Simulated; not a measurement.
`CCCCOC` + NH₃ → `COCN` + `CCC`  (substitution at a C–C bond)

Gas-phase electronic energies from the program, PBE0-D4/def2-TZVP geometries. CCSD(T)/CBS is the MP2 limit (def2-TZVPP, def2-QZVPP) plus CCSD(T) − MP2 in def2-TZVPP, frozen cores. This one scheme is used for every species. DFT in def2-TZVPP. B3LYP here is the variant with VWN-RPA as its local correlation; programs differ in this. Each species was taken in one conformer, which may not be the lowest.

**Question.** Is it downhill or uphill in electronic energy at CCSD(T)/CBS, and by how much? (Best estimate.)

**Answer.** Computed: Uphill: ΔE = +4.4 kcal/mol.

**Question.** What do these levels give: PBE0-D4, ωB97X-V, PBE, B3LYP, HF/def2-TZVPP, MP2/def2-TZVPP, CCSD/def2-TZVPP, CCSD(T)/def2-TZVPP, MP2/def2-QZVPP, SCS-MP2/def2-QZVPP, HF/CBS(def2), CCSD/CBS(def2)? (An estimate is asked.)

**Answer.** Computed: PBE0-D4 2.9, ωB97X-V 2.9, PBE 1.7, B3LYP 1.7, HF/def2-TZVPP 2.3, MP2/def2-TZVPP 4.2, CCSD/def2-TZVPP 3.7, CCSD(T)/def2-TZVPP 3.8, MP2/def2-QZVPP 4.7, SCS-MP2/def2-QZVPP 4.2, HF/CBS(def2) 2.4, CCSD/CBS(def2) 4.4 kcal/mol.

Largest T1 diagnostic among the species: 0.010.

The D4 term adds +0.8 kcal/mol with B3LYP and +0.5 kcal/mol with PBE0; it sums over pairs of atoms, weighted by their polarisabilities, and B3LYP, whose exchange is more repulsive, gets the larger term. In def2-TZVPP, CCSD(T) changes the Hartree–Fock value by +1.5 kcal/mol (the triples alone add +0.0 kcal/mol) and MP2 changes it by +2.0 kcal/mol.

Wall times of runs on species here (4 to 18 atoms): PBE0-D4/def2-TZVPP single point (4 runs), 0.46 to 4.7 s each on 2 threads, plus one NVIDIA H100 GPU for one of the runs; PBE0-D4/def2-TZVP vibrational analysis (2 runs), 7.5 s to 1.7 min each on 2 threads. The processor was AMD EPYC 7R13 (where recorded). Some hosts and some GPUs were shared, so the times are rough. The program was a development build.
